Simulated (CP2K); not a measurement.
# MNDOD run of CH4ClSi (SMILES C[SiH]Cl)

What is the vertical electron affinity of CH4ClSi at MNDOD? 

Program for the calculation: CP2K 2026.2.

1 further run of the same task is left out (it didn't finish).

**1. The structure to begin with**

CH4ClSi has 7 atoms, charge 0, and is taken as a doublet. As SMILES, `C[SiH]Cl`. Geometry: relaxed at PBE0-D4/def2-TZVP.

Bond lengths: C1–Si2 1.866 Å, Si2–Cl3 2.064 Å, C1–H4 1.093 Å, C1–H5 1.094 Å, C1–H6 1.091 Å, Si2–H7 1.491 Å. Angles: C1–Si2–Cl3 109.5°, C1–Si2–H7 111.8°, Cl3–Si2–H7 107.0°, Si2–C1–H4 109.9°, Si2–C1–H5 110.0°, Si2–C1–H6 110.9°, H4–C1–H5 108.7°, H4–C1–H6 108.7°, H5–C1–H6 108.6°.

**2. Energy and forces at MNDOD**

Contents of run.inp:

```
&GLOBAL
  PROJECT_NAME run
  RUN_TYPE ENERGY_FORCE
  PRINT_LEVEL MEDIUM
&END GLOBAL

&FORCE_EVAL
  METHOD QS
  &DFT
    MULTIPLICITY 2
    SPIN_POLARIZED T
    # Quickstep
    &QS
      METHOD MNDOD
      EPS_DEFAULT 1.0E-10
      &SE
        &COULOMB
          CUTOFF [angstrom] 50
          RC_RANGE [angstrom] 0
        &END COULOMB
        &EXCHANGE
          CUTOFF [angstrom] 50
          RC_RANGE [angstrom] 0
        &END EXCHANGE
      &END SE
    &END QS
    &POISSON
      PERIODIC NONE
      POISSON_SOLVER ANALYTIC
    &END POISSON
    # self-consistent field
    &SCF
      SCF_GUESS ATOMIC
      EPS_SCF 1.0E-07
      MAX_SCF 30
      &OT
        MINIMIZER CG
        PRECONDITIONER FULL_ALL
      &END OT
      &OUTER_SCF
        EPS_SCF 1.0E-07
        MAX_SCF 10
      &END OUTER_SCF
    &END SCF
    &PRINT
      &MOMENTS
        PERIODIC F
        REFERENCE COM
        MAX_MOMENT 1
      &END MOMENTS
      &MO_CUBES
        NLUMO 1
        NHOMO -1
        WRITE_CUBE F
      &END MO_CUBES
      &HIRSHFELD OFF
      &END HIRSHFELD
    &END PRINT
  &END DFT
  # structure
  &SUBSYS
    # vacuum box
    &CELL
      ABC 15.1 15.8 14
      PERIODIC NONE
    &END CELL
    &COORD
      SCALED T
      C    0.43778808   0.55522152   0.48173571
      Si   0.54643709   0.50100633   0.49897857
      Cl   0.52533775   0.38014557   0.55006429
      H    0.44848344   0.61985443   0.45646429
      H    0.40168212   0.55773418   0.54940714
      H    0.39723179   0.52168354   0.42950000
      H    0.60276821   0.54565190   0.57050000
    &END COORD
  &END SUBSYS
  # extra output
  &PRINT
    &FORCES ON
    &END FORCES
  &END PRINT
&END FORCE_EVAL
```

The run is started by

```sh
$ OMP_NUM_THREADS=1 cp2k.psmp -i run.inp -o run.out
```

The log of the run:

```text
CP2K| version string:                                       CP2K version 2026.2
[...]
 GLOBAL| Method name                                                        CP2K
[...]
 GLOBAL| Run type                                                   ENERGY_FORCE
[...]
                             - Atoms:                                          7
[...]
                             - Spherical basis functions:                     26
[...]
 Number of electrons:                                                         10
[...]
     1 OT CG       0.15E+00    0.0     0.16881243       -16.5735814516 -1.66E+01
[...]
    12 OT CG       0.68E+00    0.0     0.00000006       -19.7160559927 -5.08E-12
  *** SCF run converged in    12 steps ***
  Core-core repulsion energy [eV]:                            786.79833469422897
  Core Hamiltonian energy [eV]:                              -847.53955074161149
  Two-electron integral energy [eV]:                         -951.51990341219664
  Electronic energy [eV]:                                   -1323.29950244770998
  Total energy [eV]:                                         -536.50116775348079
  Atomic reference energy [eV]:                               535.64132428503558
  Heat of formation [kcal/mol]:                               -19.82846300303124
[...]
 SE_DIPOLE| Moment [Debye]          0.51696413      -1.00257115       1.10329763
 SE_DIPOLE| Derivative [a.u.]       0.00000000       0.00000000       0.00000000
 *** WARNING in qs_scf_post_se.F:140 :: Printing of MO cube files not ***
 *** implemented for Semi-Empirical method.                           ***
 ENERGY| Total FORCE_EVAL ( QS ) energy [hartree]            -19.716055992655157
 FORCES| Atomic forces [hartree/bohr]
 FORCES|   Atom     x               y               z               |f|
 FORCES|      1  1.55413793E-02 -5.02761533E-03  1.00700523E-03   1.63653734E-02
 FORCES|      2  1.53864864E-02  3.25682896E-03  2.42930353E-02   2.89396348E-02
 FORCES|      3  2.19607051E-03  9.12130726E-04 -2.85339404E-03   3.71437285E-03
 FORCES|      4  1.21058029E-03  1.76870851E-02 -6.10100280E-03   1.87488858E-02
 FORCES|      5 -1.01675349E-02  1.71698454E-03  1.56007274E-02   1.87005213E-02
 FORCES|      6 -1.14936121E-02 -8.80120202E-03 -1.33402378E-02   1.96856857E-02
 FORCES|      7 -1.26733695E-02 -9.74421194E-03 -1.86061333E-02   2.45306371E-02
 FORCES| Sum    -3.40005801E-16 -3.60822483E-16 -2.77555756E-17
 FORCES| Total atomic force                                       4.96555315E-16
[...]
```

It took 1.7 s on 1 thread of Arm Neoverse N1, shared host; peak memory 0.14 GiB.

**3. The singlet anion**

Contents of run.inp:

```
&FORCE_EVAL
  METHOD QUICKSTEP
  &DFT
    CHARGE -1
    ! Quickstep
    &QS
      METHOD MNDOD
      EPS_DEFAULT 1.0E-10
      &SE
        &COULOMB
          CUTOFF [angstrom] 50
          RC_RANGE [angstrom] 0
        &END COULOMB
        &EXCHANGE
          CUTOFF [angstrom] 50
          RC_RANGE [angstrom] 0
        &END EXCHANGE
      &END SE
    &END QS
    &POISSON
      PERIODIC NONE
      POISSON_SOLVER ANALYTIC
    &END POISSON
    &SCF
      SCF_GUESS ATOMIC
      EPS_SCF 1.0E-07
      MAX_SCF 100
      &DIAGONALIZATION
        ALGORITHM STANDARD
      &END DIAGONALIZATION
      &MIXING
        METHOD DIRECT_P_MIXING
        ALPHA 0.4
      &END MIXING
    &END SCF
    ! extra output
    &PRINT
      &MOMENTS
        PERIODIC F
        REFERENCE COM
        MAX_MOMENT 1
      &END MOMENTS
      &MO ON
        ENERGIES T
        OCCUPATION_NUMBERS T
        NDIGITS 6
        &EACH
          QS_SCF 0
        &END EACH
        ADD_LAST NUMERIC
      &END MO
      &HIRSHFELD OFF
      &END HIRSHFELD
    &END PRINT
  &END DFT
  &SUBSYS
    ! box in angstrom
    &CELL
      ABC 15.1 15.8 14
      PERIODIC NONE
    &END CELL
    &COORD
      SCALED T
      C    0.43778808   0.55522152   0.48173571
      Si   0.54643709   0.50100633   0.49897857
      Cl   0.52533775   0.38014557   0.55006429
      H    0.44848344   0.61985443   0.45646429
      H    0.40168212   0.55773418   0.54940714
      H    0.39723179   0.52168354   0.42950000
      H    0.60276821   0.54565190   0.57050000
    &END COORD
  &END SUBSYS
  ! extra output
  &PRINT
    &FORCES ON
    &END FORCES
  &END PRINT
&END FORCE_EVAL
&GLOBAL
  PROJECT_NAME run
  RUN_TYPE ENERGY_FORCE
  PRINT_LEVEL MEDIUM
&END GLOBAL
```

The run is started by

```sh
$ OMP_NUM_THREADS=1 cp2k.psmp -i run.inp -o run.out
```

The log of the run:

```text
CP2K| version string:                                       CP2K version 2026.2
[...]
 GLOBAL| Method name                                                        CP2K
[...]
 GLOBAL| Run type                                                   ENERGY_FORCE
[...]
                             - Atoms:                                          7
[...]
                             - Spherical basis functions:                     26
[...]
 Number of electrons:                                                         20
[...]
     1 P_Mix/Diag. 0.40E+00    0.0     0.78842922       -15.7119227056 -1.57E+01
[...]
    22 DIIS/Diag.  0.49E-07    0.0     0.00000009       -19.7583409193  4.26E-14
  *** SCF run converged in    22 steps ***
  Core-core repulsion energy [eV]:                            786.79833469422897
  Core Hamiltonian energy [eV]:                              -874.47470392148000
  Two-electron integral energy [eV]:                         -899.95085979366479
  Electronic energy [eV]:                                   -1324.45013381831245
  Total energy [eV]:                                         -537.65179912408337
  Atomic reference energy [eV]:                               535.64132428503558
  Heat of formation [kcal/mol]:                               -46.36265486399558
[...]
 SE_DIPOLE| Moment [Debye]          2.70865350       1.26971547      -1.32060746
 SE_DIPOLE| Derivative [a.u.]       0.00000000       0.00000000       0.00000000
 ENERGY| Total FORCE_EVAL ( QS ) energy [hartree]            -19.758340919311337
 FORCES| Atomic forces [hartree/bohr]
 FORCES|   Atom     x               y               z               |f|
 FORCES|      1  4.21677962E-03 -2.02338450E-03  1.78715570E-02   1.84734367E-02
 FORCES|      2  4.77298707E-02  1.21718187E-02 -3.10937267E-02   5.82504383E-02
 FORCES|      3 -7.53360494E-03 -2.00838534E-02  1.57788012E-02   2.66286864E-02
 FORCES|      4  1.56368947E-03  1.80721163E-02 -6.38590660E-03   1.92308688E-02
 FORCES|      5 -1.71955476E-02  5.06046901E-03  1.54716843E-02   2.36784337E-02
 FORCES|      6 -1.11083323E-02 -9.25555923E-03 -1.36149486E-02   1.98601925E-02
 FORCES|      7 -1.76728549E-02 -3.94160688E-03  1.97253941E-03   1.82141971E-02
 FORCES| Sum     0.00000000E+00  3.81639165E-16 -3.05311332E-16
 FORCES| Total atomic force                                       4.88736597E-16
[...]
```

Run time: 0.46 s. Hardware: 1 thread of Arm Neoverse N1, shared host; peak memory 0.14 GiB.

**4. Outcome**

Level: MNDOD.

| quantity | value |
| --- | --- |
| doublet CH4ClSi: total energy | -19.71606 Eh |
| doublet CH4ClSi: dipole moment | 1.58 D |
| doublet CH4ClSi: heat of formation at this unrelaxed shape | -19.8 kcal/mol |
| doublet CH4ClSi: largest force on an atom | 1.488 eV/Å |
| singlet anion: total energy | -19.75834 Eh |
| singlet anion: HOMO energy | -1.43 eV |
| singlet anion: heat of formation at this unrelaxed shape | -46.4 kcal/mol |
| singlet anion: largest force on an atom | 2.995 eV/Å |
| vertical electron affinity (to the singlet anion) | 1.151 eV |

At fixed nuclei the extra electron is bound by 1.15 eV (27 kcal/mol). The largest force (doublet CH4ClSi) is 1.49 eV/Å: the shape isn't a stationary point for this species at this level. A minimal valence basis can't be trusted even for the sign of an electron affinity.
